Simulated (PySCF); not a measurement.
# M06-L/cc-pVTZ run of CHP (methylidynephosphane)

Aim: the energy change on altering one bond length of CHP (methylidynephosphane) at M06-L/cc-pVTZ, from 2 runs. Input form: a Python script.

The calculation is run with PySCF 2.14.0.

3 further runs of the same task are left out: 3 set aside as unsound or not needed.

### 1 The molecule

CHP: 3 atoms, total charge 0, spin state singlet. SMILES: `C#P`. Geometry: relaxed at GFN2-xTB.

Bond lengths: C1–P2 1.547 Å, C1–H3 1.056 Å. Angles: P2–C1–H3 179.7°.

### 2 The energy at M06-L/cc-pVTZ

Input file start.xyz:

```xyz
3
CHP
C     -0.137100     0.059840    -0.066440
P      1.149220    -0.512680     0.574210
H     -1.012120     0.452840    -0.507770
```

Input file input.py:

```python
from pyscf import gto, dft

mol = gto.M(
    atom='start.xyz',
    basis='cc-pvtz',
    max_memory=1860,
    verbose=3,
)

mf = dft.RKS(mol, xc='m06-l')
mf.conv_tol = 1e-10
mf.grids.level = 5
mf.kernel()
if not mf.converged:
    mf = mf.newton().run(mf.mo_coeff, mf.mo_occ)

e_tot = mf.e_tot
print('E = %.10f Eh' % e_tot)
```

Started as:

```console
$ OMP_NUM_THREADS=1 python input.py
```

Output:

```text
converged SCF energy = -380.009394294868
E = -380.0093942949 Eh
```

It took 12 s on 1 thread of Arm Neoverse V1, shared host; peak memory 0.42 GiB.

### 3 The distorted shape

Input file calc.py:

```python
from pyscf import gto, dft

system = gto.M(
    atom='''
C     -2.203748     0.978619    -1.094091
P      2.171711    -0.968825     1.085100
H     -3.857296     1.721282    -1.928084
''',
    max_memory=1860,
    unit='bohr',
    spin=0,
    basis='cc-pvtz',
    verbose=3,
)

ks = dft.RKS(system)
ks.xc = 'm06-l'
ks.grids.level = 5
ks.conv_tol = 1e-10
ks.kernel()
if not ks.converged:
    ks = ks.newton().run(ks.mo_coeff, ks.mo_occ)

e_tot = ks.e_tot
print('Final energy', e_tot)
```

Started as:

```console
$ OMP_NUM_THREADS=1 python calc.py
```

Output:

```text
SCF not converged.
SCF energy = -379.70170486954
converged SCF energy = -379.701704885379
Final energy -379.7017048853789
```

Run time: 26 s. Hardware: 1 thread of Arm Neoverse V1, shared host; peak memory 0.51 GiB.

### 4 Outcome

Level: M06-L/cc-pVTZ.

| quantity | value |
| --- | --- |
| first shape: total energy | -380.00939 Eh |
| first shape: dipole moment | 0.40 D |
| first shape: HOMO energy | -7.19 eV |
| first shape: LUMO energy | -2.09 eV |
| first shape: HOMO–LUMO gap | 5.10 eV |
| distorted shape: total energy | -379.70170 Eh |
| distorted shape: dipole moment | 0.80 D |
| distorted shape: HOMO energy | -5.60 eV |
| distorted shape: LUMO energy | -4.78 eV |
| distorted shape: HOMO–LUMO gap | 0.82 eV |
| energy change with the C1–P2 bond stretched from 1.547 to 2.784 Å | 8.373 eV |

What this shows: One bond (distorted shape) is far stretched, which a spin-restricted single reference describes badly; a broken-symmetry solution may lie lower. With the C1–P2 bond stretched from 1.547 to 2.784 Å the energy rises by 8.37 eV (193 kcal/mol). The first shape isn't relaxed at this level, so the change isn't measured from a minimum. A restricted reference can't describe the breaking bond well at this length.
